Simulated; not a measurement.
in.yaml

```yaml
crystal:
  periodic: [false, false, false]
  atoms:
    - {symbol: C, position_ang: [0.000000, 0.000000, 0.000000]}
    - {symbol: Ga, position_ang: [0.000000, 0.000000, 1.887000]}
basis:
  gaussian: {orbitals: aug-cc-pVDZ}
total_charge: -1
magnetization: {spin_polarized: false, initial_magnetization: 2}
correlation: {method: sc_nevpt2, electrons: outside_noble_gas}
```

```sh
$ dft run in.yaml --threads 1 --pin off --events-out ev --progress --plain --max-ram 2393MiB
```

Task: One thing in this input was set wrong on purpose, beside settings that are merely unusual. What is the gravest fault, and what does the program do?

Result: Method needs an active space. How the run ends: refused.
```
Error: this correlation method needs an active space: name one as the reference
```

Time and hardware: the CCSD(T)/aug-cc-pVDZ run behind this (2 atoms in its input) lasted 0.07 s of wall time on one thread of Intel Xeon at 2.5 GHz. The host was shared, and the program was a development build.
